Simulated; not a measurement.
# BN (boron nitride): levels of theory compared

Wanted: a comparison of 6 runs (U-revPBE/3-21G, UBLYP/3-21G, UBLYP/6-31G, UPBE/6-31G, UCCSDT(Q)/3-21G, UCCSD/3-21G) of BN (boron nitride). 

The calculation is run with an electronic-structure code.

66 further runs of the same task are left out: 66 set aside as unsound or not needed.

### 1 Starting point

BN has 2 atoms, charge 0, and is taken as a triplet. As SMILES, `B#N`. The N2–B1 distance was set to 3.171 Å, away from the relaxed value.

### 2 A single-point energy at U-revPBE/3-21G (run 1)

molecule.yaml reads:

```yaml
crystal:
  periodic: [false, false, false]
  atoms:
    - symbol: B
      position_ang: [0.000000, 0.000000, -1.902670]
    - symbol: N
      position_ang: [0.000000, 0.000000, 1.268430]
basis:
  gaussian:
    orbitals: 3-21G.json
hamiltonian:
  xc: {name: revPBE}
magnetization:
  spin_polarized: true
  initial_magnetization: 2
accuracy: high
```

The basis set 3-21G is read from a file made from the Basis Set Exchange's data (not shown).

Started as:

```bash
$ dft run molecule.yaml --threads 1 --pin off --max-ram 2610MiB --events-out events.jsonl --progress --plain --runs-dir runs
```

Output:

```text
Warning: RAYON_NUM_THREADS=1 ignored (pool sized by the plan → 1); use --threads N
Functional definition: revPBE
  name "revPBE"
  parameter kappa = 1.245
  parameter beta = 0.06672455060314922
  exchange = pbe_x(kappa = kappa, mu = beta*pi^2/3)
  correlation = pbe_c(beta = beta)
366 factors; integrals over basis functions are off by at most 3.4e-9 eV
mean field evaluation 1: about -2136.4209 eV, gradient 2.5e1 eV
mean field evaluation 2: about -1943.0954 eV, gradient 8.7e1 eV
mean field evaluation 4: about -2136.8365 eV, gradient 2.7e1 eV
mean field evaluation 8: about -2144.0887 eV, gradient 1.2e-1 eV
mean field evaluation 16: about -2144.0882 eV, gradient 3.4e-4 eV
mean field evaluation 32: about -2144.0882 eV, gradient 1.5e-8 eV
mean field evaluation 64: about -2143.9099 eV, gradient 5.2e-1 eV
mean field -2144.08818562 eV, -78.7937875063 hartree, gradient 1.3e-8 eV, S^2 2.760911; 5 other end points of the search recorded, 0 dependent functions left out
reference -2144.08818793 eV, -78.7937875912 hartree; 7, 5 occupied and 11, 13 virtual orbitals, 366 factors
Total energy: -2144.08818793 eV, -78.7937875912 hartree
```

Run time: 0.8 s. Hardware: 1 thread of AMD EPYC 9R45 (Zen 5), shared host.

### 3 A single-point energy at UBLYP/3-21G (run 2)

run.yaml reads:

```yaml
crystal:
  periodic: [false, false, false]
  atoms:
    - {symbol: B, position_ang: [0.000000, 0.000000, -1.902670]}
    - {symbol: "N", position_ang: [0.000000, 0.000000, 1.268430]}
basis:
  gaussian:
    orbitals: 3-21G.json
total_charge: 0
magnetization:
  spin_polarized: true
  initial_magnetization: 2
hamiltonian:
  xc: {name: BLYP}
accuracy: high
```

The basis set 3-21G is read from a file made from the Basis Set Exchange's data (not shown).

Started as:

```bash
$ dft run run.yaml --threads 1 --pin off --max-ram 2610MiB --events-out events.jsonl --progress --plain --runs-dir runs
```

Output:

```text
Warning: RAYON_NUM_THREADS=1 ignored (pool sized by the plan → 1); use --threads N
Functional definition: BLYP
  name "BLYP"
  parameter beta = 0.0042
  parameter a = 0.04918
  parameter b = 0.132
  parameter c = 0.2533
  parameter d = 0.349
  exchange = b88_x(beta = beta)
  correlation = lyp_c(a = a, b = b, c = c, d = d)
366 factors; integrals over basis functions are off by at most 3.4e-9 eV
mean field evaluation 1: about -2136.0670 eV, gradient 2.7e1 eV
mean field evaluation 2: about -1940.5987 eV, gradient 8.8e1 eV
mean field evaluation 4: about -2138.9671 eV, gradient 2.4e1 eV
mean field evaluation 8: about -2144.0703 eV, gradient 2.9e-1 eV
mean field evaluation 16: about -2144.0704 eV, gradient 7.0e-5 eV
mean field evaluation 32: about -2102.9273 eV, gradient 7.6e1 eV
mean field evaluation 64: about -2143.8739 eV, gradient 3.5e-6 eV
mean field -2144.07038636 eV, -78.7931333957 hartree, gradient 4.9e-8 eV, S^2 2.728725; 5 other end points of the search recorded, 0 dependent functions left out
reference -2144.07042071 eV, -78.7931346579 hartree; 7, 5 occupied and 11, 13 virtual orbitals, 366 factors
Total energy: -2144.07042071 eV, -78.7931346579 hartree
```

Run time: 0.76 s. Hardware: 1 thread of AMD EPYC 9R45 (Zen 5), shared host.

Runs 3 to 5 aren't shown in full; the table further down has their settings and results.

### 4 The energy at UCCSD/3-21G (run 6)

job.yaml reads:

```yaml
crystal:
  periodic: [false, false, false]
  atoms:
    - {symbol: B, position_ang: [0.000000, 0.000000, -1.902670]}
    - {symbol: "N", position_ang: [0.000000, 0.000000, 1.268430]}
basis:
  gaussian: {orbitals: 3-21G.json}
magnetization: {spin_polarized: true, initial_magnetization: 2}
correlation: {method: ccsd, frozen_orbitals: {B: 1, "N": 1}}
accuracy: high
scf: {omitted_lower_state_checks: [cluster_reference, increment]}
```

The basis set 3-21G is read from a file made from the Basis Set Exchange's data (not shown).

Started as:

```bash
$ dft run job.yaml --threads 1 --pin off --max-ram 2610MiB --events-out events.jsonl --progress --plain --runs-dir runs
```

Output:

```text
Warning: RAYON_NUM_THREADS=1 ignored (pool sized by the plan → 1); use --threads N
[... 18 lines left out ...]
2 core orbitals not correlated: weight in the atoms' cores, before any rotation towards them, 1.000 or more for the frozen orbitals, at most 0.000 for the correlated occupied ones
[... 46 lines left out ...]
Total energy: -2137.96835654 eV, -78.5688879360 hartree
Checks for a lower state left out: cluster_reference, increment
```

Run time: 0.26 s. Hardware: 1 thread of AMD EPYC 9R45 (Zen 5), shared host.

### 5 The series

```tsv
run	level	frozen core orbitals	energy (Eh)	⟨S²⟩	wall time
1	U-revPBE/3-21G	–	-78.793788	2.761	0.8 s
2	UBLYP/3-21G	–	-78.793135	2.729	0.76 s
3	UBLYP/6-31G	–	-79.220100	2.694	0.66 s
4	UPBE/6-31G	–	-79.123727	2.717	0.74 s
5	UCCSDT(Q)/3-21G	2	-78.569506	3.003	1.9 s
6	UCCSD/3-21G	2	-78.568888	3.003	0.26 s
```

### 6 Outcome

| quantity | value |
| --- | --- |
| run 6: total energy | -78.56889 Eh |
| run 6: correlation energy (2 core orbitals frozen) | -73.2 mEh |
| run 6: ⟨S²⟩ of the reference determinant | 3.003 |
| run 6: T1 diagnostic | 0.006 |

In words: Totals of different functionals can't be ranked against each other. Spin contamination of the reference: run 5 ⟨S²⟩ = 3.00, run 6 ⟨S²⟩ = 3.00, run 1 ⟨S²⟩ = 2.76, run 2 ⟨S²⟩ = 2.73, run 4 ⟨S²⟩ = 2.72, run 3 ⟨S²⟩ = 2.69. Where it is this large, the reference is a mixture of spin states, and values that rest on it are in doubt. All runs together took 5.1 s, the longest 1.9 s.
